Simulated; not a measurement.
Mg3Cu: from a trial structure to a relaxed crystal

The calculation used DFT PBE, scalar-relativistic, plane waves, PAW. Cutoff 420 eV, Γ-centred k mesh, Gaussian smearing, no spin polarisation in the final step.

The start puts Mg3Cu on the A15 structure type (Pm-3n, No. 223), with Cu in place of Si, Mg in place of Cr, at a guessed volume.

```xyz
8
Lattice="5.3752 0.0000 0.0000 0.0000 5.3752 0.0000 0.0000 0.0000 5.3752" Properties=species:S:1:pos:R:3 pbc="T T T"
Mg    0.0000    2.6876    1.3438
Mg    0.0000    2.6876    4.0314
Mg    1.3438    0.0000    2.6876
Mg    4.0314    0.0000    2.6876
Mg    2.6876    4.0314    0.0000
Mg    2.6876    1.3438    0.0000
Cu    0.0000    0.0000    0.0000
Cu    2.6876    2.6876    2.6876
```

Cell and atoms relax at zero pressure; the relaxation can't lower the symmetry of the start.

The zero of energy is the elements' standard structures at the same level; no fitted shifts are applied.

(1) Describe the relaxed structure.

(2) What are its volume, energy, density and gap?

Results:

(1) It keeps Pm-3n (No. 223). The result has the A15 structure. Conventional cell: a = 5.356 Å. Mg is coordinated by 2 Mg at 2.68 Å, 4 Cu at 2.99 Å and 8 Mg at 3.28 Å; Cu has 12 Mg at 2.99 Å.

```xyz
8
Lattice="5.3556 0.0000 0.0000 0.0000 5.3556 0.0000 0.0000 0.0000 5.3556" Properties=species:S:1:pos:R:3 pbc="T T T"
Mg    0.0000    2.6778    1.3389
Mg    0.0000    2.6778    4.0167
Mg    1.3389    0.0000    2.6778
Mg    4.0167    0.0000    2.6778
Mg    2.6778    4.0167    0.0000
Mg    2.6778    1.3389    0.0000
Cu    0.0000    0.0000    0.0000
Cu    2.6778    2.6778    2.6778
```

(2) The volume per atom is 19.20 Å³. The density is 2.95 g/cm³, the energy over the elements is 0.05 eV/atom and the gap on the 8×8×8 mesh is 0 eV (a metal).

The final run used a 8×8×8 mesh on its 8-atom cell and 0.10 eV smearing. The k mesh leaves about 4 meV/atom of noise in metals. Symmetry constrained the relaxation, so the result can be a saddle point.

Cost: 5 runs of about 7 core-minutes in all, on Arm Neoverse V1 (shared hosts).